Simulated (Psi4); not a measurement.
# BF2H (ac1l3f57) at wB97X-D/def2-SVPD (density fitting, sweep point 6)

Aim: energy and forces of BF2H (ac1l3f57). 

The calculation is run with Psi4 1.11.

### 1 The molecule

BF2H: 4 atoms, total charge 0, spin state singlet. As SMILES, `FBF`. Geometry: relaxed at PBE0-D4/def2-TZVP.

Bond lengths: F1–B2 1.313 Å, B2–F3 1.313 Å, B2–H4 1.191 Å. Angles: F1–B2–F3 118.1°, F1–B2–H4 121.0°, F3–B2–H4 121.0°.

### 2 Energy and gradient at wB97X-D/def2-SVPD (density fitting, sweep point 6)

Input file bf2h.dat:

```
memory 1600 MB

molecule geom {
  F      1.154300     0.456900    -0.361900
  B     -0.001900    -0.031000     0.025200
  F     -1.095400     0.528700    -0.438900
  H     -0.057000    -0.954600     0.775600
  symmetry c1
}

set basis def2-SVPD
set scf_type df
set guess sap

energy_value, wavefunction = gradient("wb97x-d", return_wfn=True)
```

Launch:

```sh
psi4 -i bf2h.dat -o bf2h.out -n 1
```

bf2h.out:

```text
Psi4 1.11 release

gradient() will perform analytic gradient computation.

   => Loading Basis Set <=

    Name: DEF2-SVPD
    Role: ORBITAL
    Keyword: BASIS

   => WB97X-D: Empirical Dispersion <=

    Chai and Head-Gordon Dispersion Correction

        s6 =       1.000000

         ---------------------------------------------------------
                                   SCF
                              RKS Reference
                        1 Threads,   1525 MiB Core
         ---------------------------------------------------------

  ==> Geometry <==

    Molecular point group: c1
    Full point group: C1

    Geometry (in Angstrom), charge = 0, multiplicity = 1:

       Center              X                  Y                   Z               Mass
    ------------   -----------------  -----------------  -----------------  -----------------
         F            1.133492954853     0.108567733864    -0.078882533438    18.998403162730
         B           -0.022707045147    -0.379332266136     0.308217466562    11.009305360000
         F           -1.116207045147     0.180367733864    -0.155882533438    18.998403162730
         H           -0.077807045147    -1.302932266136     1.058617466562     1.007825032230

  Running in c1 symmetry.

[... 149 lines left out ...]
                           Total Energy        Delta E     RMS |[F,P]|
[... 3 lines left out ...]
   @DF-RKS iter   3:  -225.02356136872487   -2.33805e-02   5.62045e-04 DIIS/ADIIS
[... 2 lines left out ...]
   @DF-RKS iter   6:  -225.02413533759508   -1.03499e-06   3.26391e-06 DIIS
[... 2 lines left out ...]
   @DF-RKS iter   9:  -225.02413538931913   -4.23483e-11   2.05034e-08 DIIS
[... 2 lines left out ...]
  Energy and wave function converged.
[... 34 lines left out ...]
    Nuclear Repulsion Energy =             61.8885547595420604
[... 2 lines left out ...]
    DFT Exchange-Correlation Energy =     -17.8522179601875486
[... 2 lines left out ...]
    Total Energy =                       -225.0241353893213159
[... 16 lines left out ...]
 Dipole Z            :         -0.6821791            0.9199550            0.2377758
[... 58 lines left out ...]
  ==> DFT Potential <==

   => LibXC <=

    Version 7.1.2

   => Composite Functional: WB97X-D <=

    wB97X-D Hyb-GGA Exchange-Correlation Functional

    Deriv               =              1
    GGA                 =           TRUE
    Meta                =          FALSE

    Exchange Hybrid     =           TRUE
    MP2 Hybrid          =          FALSE

   => Exchange-Correlation Functionals <=

    1.0000   wB97X-D range-separated functional

   => Exact (HF) Exchange <=

    0.7780            HF,LR [omega = 0.2000]
    0.2220               HF

   => LibXC Density Thresholds  <==

    XC_HYB_GGA_XC_WB97X_D:  1.00E-14

   => Molecular Quadrature <=

    Radial Scheme          =       TREUTLER
    Pruning Scheme         =           NONE
    Nuclear Scheme         =       TREUTLER

    Blocking Scheme        =         OCTREE
    BS radius alpha        =              1
    Pruning alpha          =              1
    Radial Points          =             75
    Spherical Points       =            302
    Total Points           =          88233
    Total Blocks           =            710
    Max Points             =            256
    Max Functions          =             73
    Weights Tolerance      =       1.00E-15

  -Total Gradient:
     Atom            X                  Y                   Z
    ------   -----------------  -----------------  -----------------
       1       -0.005046288159    -0.003004971226     0.002399794842
       2        0.000179599235     0.004272669048    -0.003467703452
       3        0.004739340878    -0.003347864745     0.002759588724
       4        0.000116381308     0.001880217057    -0.001529278841

	total time  =          0 seconds =       0.00 minutes

    Psi4 run time: 0:00:02.86
```

Run time: 3.9 s. Hardware: 1 thread of Intel Xeon 6975P-C (Granite Rapids), shared host; peak memory 0.41 GiB.

### 3 Outcome

At wB97X-D/def2-SVPD (density fitting, sweep point 6):

```
                quantity          value
            total energy  -225.02414 Eh
           dipole moment         0.96 D
             HOMO energy      -12.95 eV
             LUMO energy        1.57 eV
           HOMO–LUMO gap       14.53 eV
       dispersion energy   -0.72 kJ/mol
largest force on an atom     0.330 eV/Å
```

In words: The largest force is 0.33 eV/Å: the shape isn't a stationary point for this species at this level.
